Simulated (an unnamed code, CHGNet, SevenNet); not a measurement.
## Se (R-3, No. 148): properties by level of theory

```json
[
 {"level (code)": "CHGNet 0.3.0 (CHGNet)", "lattice constant a (Å)": "14.433", "c axis length (Å)": "4.762"},
 {"level (code)": "SevenNet-0 (SevenNet)", "lattice constant a (Å)": "…", "c axis length (Å)": "…"},
 {"level (code)": "SevenNet-l3i5 (SevenNet)", "lattice constant a (Å)": "…", "c axis length (Å)": "6.733"},
 {"level (code)": "LDA (unnamed code)", "lattice constant a (Å)": "10.600", "c axis length (Å)": "4.376"},
 {"level (code)": "PBE-D3(BJ) (unnamed code)", "lattice constant a (Å)": "10.855", "c axis length (Å)": "4.440"}
]
```

### Question
Fill in the missing entries.

### Answer

- SevenNet-0 (SevenNet), lattice constant a (Å): 12.126
- SevenNet-0 (SevenNet), c axis length (Å): 4.945
- SevenNet-l3i5 (SevenNet), lattice constant a (Å): 10.587

Caveats: the cell comes from a level without a dispersion term, which matters for the spacing of layers, chains or molecules (LDA, and the three machine-learned potentials, which were trained on PBE and PBE+U data); the cell moved over 20 % in volume from its start (CHGNet 0.3.0, SevenNet-0, SevenNet-l3i5). The unnamed code's density-functional and Hartree–Fock values are scalar-relativistic unless marked +SOC, with PAW data made under PBE.

The computed numbers hold no vibrational or temperature effects.

The unnamed code is a first-principles code.
